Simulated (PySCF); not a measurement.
Cost of excited-state runs on `InChI=1S/C4H8NO/c1-4(6)5(2)3/h1H2,2-3H3`, doublet

Geometry (Å), atoms numbered from 1 in this order:
```xyz
14

C     2.0315    0.2045   -0.1823
C     1.0649   -0.4454    0.6329
O     1.3709   -1.3410    1.4226
N    -0.2549   -0.0634    0.4872
C    -1.2712   -0.8311    1.1567
C    -0.7038    0.9917   -0.3834
H     3.0604   -0.0662   -0.0338
H     1.7841    0.8277   -1.0193
H    -0.7722   -1.5828    1.7660
H    -1.8783   -0.1872    1.7977
H    -1.9236   -1.3263    0.4318
H    -0.0632    1.8691   -0.2957
H    -0.7318    0.6720   -1.4315
H    -1.7134    1.2778   -0.0910
```

PySCF with density fitting, on 1 thread of an Arm Neoverse V1, shared host. Command: `OMP_NUM_THREADS=1 python excited_run.py task.json out`

(1) How long does this run take, and how much memory?
- open-shell absorption, wB97X-D/def2-SVPD; 10 states; Tamm-Dancoff

Results:

(1) 
| run | level | basis functions | wall time | peak memory (GiB) |
| --- | --- | --- | --- | --- |
| open-shell absorption | wB97X-D/def2-SVPD | 187 | 53 s | 0.66 |

Times from a shared host are rough.
